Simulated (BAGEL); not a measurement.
# HF/6-31G(d) (density fitting with qzvpp-jkfit, spherical functions) run of MgCl2 (SMILES [Cl][Mg][Cl])

What is the vertical singlet–triplet gap of MgCl2 at HF/6-31G* (density fitting with qzvpp-jkfit, spherical functions)? 

Program for the calculation: BAGEL 1.2.2.

9 further runs of the same task are left out: 9 set aside as unsound or not needed. Runs told in other sessions of the task aren't counted.

**1. The structure to begin with**

The species is MgCl2 (3 atoms), meant as a singlet with charge 0. SMILES: `[Cl][Mg][Cl]`. The coordinates come from a PBE0-D4/def2-TZVP relaxation.

Bond lengths: Cl1–Mg2 2.169 Å, Mg2–Cl3 2.169 Å. Angles: Cl1–Mg2–Cl3 179.9°.

**2. The energy at HF/6-31G(d) (density fitting with qzvpp-jkfit, spherical functions)**

hf.json reads:

```json
{ "bagel": [

{
  "title": "molecule",
  "basis": "6-31gs.json",
  "df_basis": "qzvpp-jkfit",
  "angstrom": true,
  "geometry": [
    { "atom": "Cl", "xyz": [       0.464200,       2.042800,       0.469200 ] },
    { "atom": "Mg", "xyz": [      -0.005100,      -0.021200,      -0.004700 ] },
    { "atom": "Cl", "xyz": [      -0.470100,      -2.086400,      -0.477600 ] }
  ]
},

{
  "title": "hf"
},

{
  "title": "print",
  "file": "orbitals.molden",
  "orbitals": true
}

]}
```

The basis set 6-31G* is read from a file made from the Basis Set Exchange's data (not shown).

The run is started by

```
BAGEL_NUM_THREADS=1 BAGEL hf.json > hf.out
```

Standard output:

```text
* using 1 threads per process

  ===============================================================
  ===============================================================

  *** Geometry ***

  { "atom" : "Cl", "xyz" : [      0.877211,      3.860333,      0.886659 ] },
  { "atom" : "Mg", "xyz" : [     -0.009638,     -0.040062,     -0.008882 ] },
  { "atom" : "Cl", "xyz" : [     -0.888360,     -3.942725,     -0.902533 ] },

  Number of auxiliary basis functions:      368

  Since a DF basis is specified, we compute 2- and 3-index integrals:
    o Being stored without compression. Storage requirement is 0.009 GB

  Number of basis functions:       54
  Number of electrons      :       46

    * METHOD: MOLECULE                             0.18

  *** RHF ***

  === Nuclear Repulsion ===
   134.7899722609

      * DIIS with orbital gradients will be used.

  === RHF iteration (6-31gs.json) ===
      0      -1118.65408514          0.01172833           0.04
      1      -1118.71507720          0.00435156           0.04
      2      -1118.72312031          0.00072779           0.04
      3      -1118.72350953          0.00012592           0.04
      4      -1118.72352321          0.00002846           0.04
      5      -1118.72352381          0.00000840           0.04
      6      -1118.72352387          0.00000156           0.04
      7      -1118.72352387          0.00000025           0.04
      8      -1118.72352387          0.00000007           0.04
      9      -1118.72352387          0.00000002           0.04
     10      -1118.72352387          0.00000000           0.04
    * SCF iteration converged.

    * Permanent dipole moment:
           (    0.004732,    -0.001319,     0.001101) a.u.

    * METHOD: HF                                   0.49

    * METHOD: PRINT                                0.01

  ===============================================================
```

It took 0.82 s on 1 thread of Arm Neoverse N1, shared host.

**3. The triplet**

hf.json reads:

```json
{ "bagel": [

{
  "title": "molecule",
  "basis": "6-31gs.json",
  "df_basis": "qzvpp-jkfit",
  "angstrom": true,
  "geometry": [
    { "atom": "Cl", "xyz": [    0.464200,    2.042800,    0.469200 ] },
    { "atom": "Mg", "xyz": [   -0.005100,   -0.021200,   -0.004700 ] },
    { "atom": "Cl", "xyz": [   -0.470100,   -2.086400,   -0.477600 ] }
  ]
},
{
  "title": "uhf",
  "nopen": 2
},
{
  "title": "print",
  "file": "orbitals.molden",
  "orbitals": true
}

]}
```

The basis set 6-31G* is read from a file made from the Basis Set Exchange's data (not shown).

The run is started by

```
BAGEL_NUM_THREADS=1 BAGEL hf.json > hf.out
```

Standard output:

```text
* using 1 threads per process

  ===============================================================
  ===============================================================

  *** Geometry ***

  { "atom" : "Cl", "xyz" : [      0.877211,      3.860333,      0.886659 ] },
  { "atom" : "Mg", "xyz" : [     -0.009638,     -0.040062,     -0.008882 ] },
  { "atom" : "Cl", "xyz" : [     -0.888360,     -3.942725,     -0.902533 ] },

  Number of auxiliary basis functions:      368

  Since a DF basis is specified, we compute 2- and 3-index integrals:
    o Being stored without compression. Storage requirement is 0.009 GB

  Number of basis functions:       54
  Number of electrons      :       46

    * METHOD: MOLECULE                             0.18

  *** Open-shell HF ***

  === Nuclear Repulsion ===
   134.7899722609

      * DIIS with orbital gradients will be used.

  === UHF iteration (6-31gs.json) ===
      0      -1118.44416960          0.01305910           0.08
      1      -1118.47632895          0.00399573           0.07
      2      -1118.47976301          0.00130636           0.08
      3      -1118.48023997          0.00042836           0.08
      4      -1118.48039290          0.00005455           0.07
      5      -1118.48039969          0.00001213           0.07
      6      -1118.48040003          0.00000602           0.08
      7      -1118.48040008          0.00000640           0.08
      8      -1118.48040008          0.00000643           0.07
      9      -1118.48040008          0.00000647           0.08
     10      -1118.48040008          0.00000675           0.08
     11      -1118.48040011          0.00000794           0.07
     12      -1118.48040014          0.00001015           0.08
     13      -1118.48040007          0.00000385           0.07
     14      -1118.48040009          0.00000122           0.08
     15      -1118.48040009          0.00000049           0.07
     16      -1118.48040009          0.00000025           0.08
     17      -1118.48040009          0.00000018           0.08
     18      -1118.48040009          0.00000015           0.08
     19      -1118.48040009          0.00000012           0.08
     20      -1118.48040009          0.00000006           0.08
     21      -1118.48040009          0.00000002           0.08
     22      -1118.48040009          0.00000001           0.08
     23      -1118.48040009          0.00000001           0.08
     24      -1118.48040009          0.00000001           0.08
     25      -1118.48040009          0.00000001           0.07
     26      -1118.48040009          0.00000001           0.08
     27      -1118.48040009          0.00000000           0.08
    * SCF iteration converged.

    * S^2 (UHF) is 2.0281

    * Permanent dipole moment:
           (   -0.011182,     0.003137,    -0.002598) a.u.

    * METHOD: UHF                                  2.21

    * METHOD: PRINT                                0.01

  ===============================================================
```

It took 2.5 s on 1 thread of Arm Neoverse N1, shared host.

**4. Outcome**

Level: HF/6-31G* (density fitting with qzvpp-jkfit, spherical functions).

```
                                        quantity           value
                           singlet: total energy  -1118.72352 Eh
                          singlet: dipole moment          0.01 D
                            singlet: HOMO energy       -12.26 eV
                            singlet: LUMO energy         0.61 eV
                          singlet: HOMO–LUMO gap        12.87 eV
                           triplet: total energy  -1118.48040 Eh
                          triplet: dipole moment          0.03 D
                                   triplet: ⟨S²⟩           2.028
vertical energy of the triplet above the singlet        6.616 eV
```

**Reading.** At this shape the triplet lies 6.62 eV (638 kJ/mol) above the singlet. 
